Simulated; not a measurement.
Input:

Input:
```yaml
crystal:
  periodic: [false, false, false]
  atoms:
    - {symbol: O, position_ang: [-0.00000000, -0.00000000, -0.55280743]}
    - {symbol: O, position_ang: [0.00000000, 0.00000000, 0.55280743]}
basis:
  gaussian:
    orbitals: cc-pVDZ
total_charge: 1
magnetization: {spin_polarized: true, initial_magnetization: 1}
correlation: {method: ccsdt, electrons: outside_noble_gas}
```

Question: What final total energy does it print?

Answer: -149.55822 Eh (CCSDT/cc-pVDZ). The basis has 28 functions.
